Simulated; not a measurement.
Program: an electronic-structure code. Geometries: PBE0-D4/def2-TZVP. ΔE: electronic, gas phase. CBS: MP2 limit from def2 TZ/QZ plus the TZ coupled-cluster correction, frozen cores. Each species was taken in one conformer, which may not be the lowest.

Consider the isomerisation: `C#COC=C` → `C=C1C=C1O`.

| species | SCS-MP2/def2-QZVPP energy (Eh) |
| --- | --- |
| `C#COC=C` | -229.54368 |
| `C=C1C=C1O` | -229.54173 |

Problem. Work out ΔE.

Solution. ΔE = (-229.54173) − (-229.54368) = 0.00195 Eh = +1.2 kcal/mol. CCSD(T)/CBS gives +0.6 kcal/mol.

Largest T1 diagnostic among the species: 0.013.

From PBE to PBE0 (25 % exact exchange), in def2-TZVPP and without D4, ΔE moves by −0.9 kcal/mol. In def2-TZVPP, CCSD(T) changes the Hartree–Fock value by −1.1 kcal/mol (the triples alone add −0.1 kcal/mol) and MP2 changes it by −2.8 kcal/mol.

Wall time of a run on species here: PBE0-D4/def2-TZVP vibrational analysis, 1.9 min. It ran on 2 threads of Arm Neoverse V2. Shared host; development build.
